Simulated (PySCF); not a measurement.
# One shape, several levels: C5H9N (1,2,3,6-tetrahydropyridine)

Wanted: a comparison of 6 runs (HF/STO-3G, HF/3-21G, B3LYP/6-31G*, CAM-B3LYP/6-31G*, wB97M-V/6-31G*, wB97X/6-31G*) of C5H9N (1,2,3,6-tetrahydropyridine). Input form: a Python script.

Program for the calculation: PySCF 2.14.0.

3 further runs of the same task are left out: 3 set aside as unsound or not needed.

### 1 The structure to begin with

C5H9N has 15 atoms, charge 0, and is taken as a singlet. As SMILES, `C1=CCNCC1`. The coordinates come from a GFN2-xTB relaxation. This is one conformer, not always the lowest.

Bond lengths: C1–C2 1.323 Å, C2–C3 1.504 Å, C3–N4 1.454 Å, N4–C5 1.451 Å, C1–C6 1.500 Å, C5–C6 1.535 Å, C1–H7 1.082 Å, C2–H8 1.080 Å, C3–H9 1.093 Å, C3–H10 1.099 Å, N4–H11 1.017 Å, C5–H12 1.094 Å, C5–H13 1.093 Å, C6–H14 1.096 Å, C6–H15 1.092 Å. Some angles: C1–C2–C3 122.2°, C2–C1–C6 122.6°, C2–C3–N4 113.8°, C3–N4–C5 110.8°, N4–C5–C6 112.7°, C1–C6–C5 110.3°, C1–C2–H8 121.5°, C3–C2–H8 116.4°, C2–C1–H7 121.0°, C6–C1–H7 116.4°.

### 2 A single-point energy at HF/STO-3G (run 1)

job.py

```python
from pyscf import gto, scf

system = gto.Mole()
system.atom = '''
C     -2.237133    -1.294084     0.650557
C     -0.206887    -1.940654     1.958380
C      2.339481    -0.772482     1.475347
N      2.499068     0.590464    -0.904669
C      0.295062     2.180914    -1.267042
C     -2.171258     0.661442    -1.401213
H     -4.044997    -2.179459     1.005410
H     -0.299465    -3.329131     3.452473
H      3.807949    -2.225606     1.503050
H      2.768808     0.568335     3.001490
H      2.593895    -0.672969    -2.349308
H      0.214352     3.488869     0.331855
H      0.562685     3.282889    -2.993515
H     -2.325176    -0.280379    -3.240049
H     -3.796384     1.921851    -1.222766
'''
system.unit = 'bohr'
system.verbose = 3
system.spin = 0
system.max_memory = 1860
system.basis = 'sto-3g'
system.build()

mf = scf.RHF(system)
mf.conv_tol = 1e-10
mf.kernel()
if not mf.converged:
    mf = mf.newton().run(mf.mo_coeff, mf.mo_occ)

energy = mf.e_tot
print('Final energy', energy)
```

Command:

```sh
$ OMP_NUM_THREADS=1 python job.py
```

Log:

```text
converged SCF energy = -245.986864618647
Final energy -245.98686461864673
```

Run time: 2 s. Hardware: 1 thread of Intel Xeon at 2.70GHz, shared host; peak memory 0.1 GiB.

### 3 A single-point energy at HF/3-21G (run 2)

input.py

```python
# C1=CCNCC1
from pyscf import gto

mol = gto.M(
    atom='''
C     -1.183840    -0.684800     0.344260
C     -0.109480    -1.026950     1.036330
C      1.238000    -0.408780     0.780720
N      1.322450     0.312460    -0.478730
C      0.156140     1.154090    -0.670490
C     -1.148980     0.350020    -0.741490
H     -2.140520    -1.153320     0.532040
H     -0.158470    -1.761700     1.826970
H      2.015080    -1.177740     0.795380
H      1.465190     0.300750     1.588320
H      1.372630    -0.356120    -1.243200
H      0.113430     1.846230     0.175610
H      0.297760     1.737230    -1.584100
H     -1.230430    -0.148370    -1.714560
H     -2.008960     1.017000    -0.647060
''',
    charge=0,
    basis='3-21g',
    verbose=3,
    max_memory=1860,
    spin=0,
)

mf = mol.RHF()
mf.conv_tol = 1e-10
mf.kernel()
if not mf.converged:
    mf = mf.newton().run(mf.mo_coeff, mf.mo_occ)

e_final = mf.e_tot
print(f'total energy: {e_final:.8f} hartree')
```

Command:

```sh
$ OMP_NUM_THREADS=1 python input.py
```

Log:

```text
converged SCF energy = -247.611778528385
total energy: -247.61177853 hartree
```

Wall time 3 s (1 thread of Intel Xeon at 2.70GHz, shared host); peak memory 0.14 GiB.

### 4 A single-point energy at B3LYP/6-31G(d) (spherical functions) (run 3)

calc.py

```python
from pyscf import gto, dft

system = gto.M(
    atom='''
C     -1.183840    -0.684800     0.344260
C     -0.109480    -1.026950     1.036330
C      1.238000    -0.408780     0.780720
N      1.322450     0.312460    -0.478730
C      0.156140     1.154090    -0.670490
C     -1.148980     0.350020    -0.741490
H     -2.140520    -1.153320     0.532040
H     -0.158470    -1.761700     1.826970
H      2.015080    -1.177740     0.795380
H      1.465190     0.300750     1.588320
H      1.372630    -0.356120    -1.243200
H      0.113430     1.846230     0.175610
H      0.297760     1.737230    -1.584100
H     -1.230430    -0.148370    -1.714560
H     -2.008960     1.017000    -0.647060
''',
    verbose=4,
    basis='6-31g*',
    max_memory=1860,
)

mf = dft.RKS(system, xc='b3lyp')
mf.conv_tol = 1e-10
mf.grids.level = 5
mf.kernel()
if not mf.converged:
    mf = mf.newton().run(mf.mo_coeff, mf.mo_occ)

energy = mf.e_tot
print(f'total energy: {energy:.8f} hartree')
```

Command:

```sh
$ OMP_NUM_THREADS=1 python calc.py
```

Log:

```text
PySCF version 2.14.0

[... 83 lines left out ...]
converged SCF energy = -250.66466430005
total energy: -250.66466430 hartree
```

Run time: 46 s. Hardware: 1 thread of Intel Xeon at 2.70GHz, shared host; peak memory 0.54 GiB.

Runs 4 to 5 aren't shown in full; the table further down has their settings and results.

### 5 The energy at wB97X/6-31G(d) (spherical functions) (run 6)

job.py: that of step 2 with these lines changed.

```diff
@@ -1,5 +1,5 @@
-from pyscf import gto, scf
+from pyscf import gto, dft
 
-system = gto.Mole()
-system.atom = '''
+mol = gto.M(
+    atom='''
 C     -2.237133    -1.294084     0.650557
@@ -19,12 +19,13 @@
 H     -3.796384     1.921851    -1.222766
-'''
-system.unit = 'bohr'
-system.verbose = 3
-system.spin = 0
-system.max_memory = 1860
-system.basis = 'sto-3g'
-system.build()
+''',
+    verbose=4,
+    unit='bohr',
+    max_memory=1860,
+    basis='6-31g*',
+)
 
-mf = scf.RHF(system)
+mf = dft.RKS(mol)
+mf.xc = 'wb97x'
 mf.conv_tol = 1e-10
+mf.grids.level = 5
 mf.kernel()
@@ -34,2 +35,2 @@
 energy = mf.e_tot
-print('Final energy', energy)
+print('E = %.10f Eh' % energy)
```

Command:

```sh
$ OMP_NUM_THREADS=1 python job.py
```

Log:

```text
PySCF version 2.14.0

[... 84 lines left out ...]
converged SCF energy = -250.602629905904
E = -250.6026299059 Eh
```

It took 80 s on 1 thread of Intel Xeon at 2.70GHz, shared host; peak memory 0.54 GiB.

### 6 Overview of the runs

| run | level | integration grid | nlc grid | energy (Eh) | dipole moment (D) | HOMO energy (eV) | LUMO energy (eV) | wall time |
| --- | --- | --- | --- | --- | --- | --- | --- | --- |
| 1 | HF/STO-3G | – | – | -245.986865 | 1.23 | -7.88 | 8.69 | 2 s |
| 2 | HF/3-21G | – | – | -247.611779 | 1.35 | -9.38 | 5.15 | 3 s |
| 3 | B3LYP/6-31G* (spherical functions) | 5 | – | -250.664664 | 1.05 | -5.74 | 0.84 | 46 s |
| 4 | CAM-B3LYP/6-31G* (spherical functions) | 5 | – | -250.519493 | 1.09 | -7.39 | 2.30 | 88 s |
| 5 | wB97M-V/6-31G* (spherical functions) | 5 | 1 | -250.541984 | 1.09 | -8.35 | 3.26 | 4.7 min |
| 6 | wB97X/6-31G* (spherical functions) | 5 | – | -250.602630 | 1.12 | -8.45 | 3.31 | 80 s |

### 7 Results

| quantity | value |
| --- | --- |
| run 6: total energy | -250.60263 Eh |
| run 6: dipole moment | 1.12 D |
| run 6: HOMO energy | -8.45 eV |
| run 6: LUMO energy | 3.31 eV |
| run 6: HOMO–LUMO gap | 11.76 eV |

The dipole moment (its size) runs from 1.05 D (B3LYP/6-31G*) to 1.35 D (HF/3-21G). The two ends differ in method and basis. The HOMO–LUMO gap runs from 6.58 eV (B3LYP/6-31G*) to 16.57 eV (HF/STO-3G). Totals of different functionals can't be ranked against each other. In run 1 the basis is minimal, so the values are rough. All runs together took 8.4 min, the longest 4.7 min.
